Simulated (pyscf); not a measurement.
## Addition across a multiple bond or ene-type step: O=Ru(=O)=O (SMILES [O]=[Ru](=[O])=[O]) [singlet] + CH₄ (SMILES C) → H₃C–Ru(=O)(=O)–OH (SMILES [CH3][Ru](=[O])(=[O])[OH]) [singlet]

Gas phase, singlet surface, charge 0. Bonds broken: C5–H6. Bonds formed: Ru2–C5, O4–H6. Single points on ωB97X-D3(BJ)/def2-SVP structures (PySCF, gas phase).

Transition state (Å):

```xyz
9

O     -1.0092     0.2897     2.0306
Ru    -1.8552    -0.1704     0.6840
O     -2.3114    -1.6338     0.0584
O     -2.0177     1.1720    -0.5152
C      0.1876     0.4375    -1.2484
H     -1.0876     1.1299    -1.0857
H      0.3481     1.1664    -2.0561
H      0.0419    -0.5933    -1.5834
H      0.8315     0.5726    -0.3748
```

One imaginary mode, 1388i cm⁻¹; descent along it reached the two sides named.

```
bond    change  reactant side (Å)  saddle  product side
------  ------  -----------------  ------  ------------
C5–H6   breaks              1.100   1.460         2.555
Ru2–C5   forms                3.6     2.9         2.043
O4–H6    forms                3.1   1.092         0.969
```

Electronic energies relative to the separated reactants (kcal/mol):

| level | barrier | reaction energy | reverse barrier |
|---|---|---|---|
| ωB97X-D3(BJ)/def2-TZVP | 50.4 | -32.1 | 82.5 |
| PBE/def2-TZVP | 39.0 | -21.4 | 60.4 |
| r²SCAN/def2-TZVP | 41.1 | -25.9 | 67.0 |
| B3LYP-D3(BJ)/def2-TZVP | 41.7 | -26.9 | 68.6 |
| PBE0-D3(BJ)/def2-TZVP | 41.7 | -31.2 | 73.0 |
| M06-2X/def2-TZVP | 43.3 | -36.9 | 80.2 |
| ωB97M-D3(BJ)/def2-TZVP | 49.4 | -30.0 | 79.3 |

With ωB97M-D3(BJ)/def2-TZVP energies and thermal terms (ideal gas, 1 atm, RRHO with modes under 100 cm⁻¹ raised to 100, one conformer, R ln 2 for chiral ones without a mode under 150 cm⁻¹), in kcal/mol:

```tsv
T (K)	ΔH‡	ΔG‡	ΔH	ΔG
298	46.6	54.9	-28.1	-19.1
600	47.6	63.0	-27.1	-10.3
900	48.7	70.5	-25.9	-2.1
1200	49.7	77.7	-24.7	+5.6
```

The other spin state of H₃C–Ru(=O)(=O)–OH [singlet] is not in these data. This is the saddle that the search found; another between the same sides may lie lower. A restricted solution here is unstable towards spin polarisation, so biradical character is likely and single-reference numbers are less safe. Elements past Kr carry the def2 core potentials, without spin-orbit coupling.
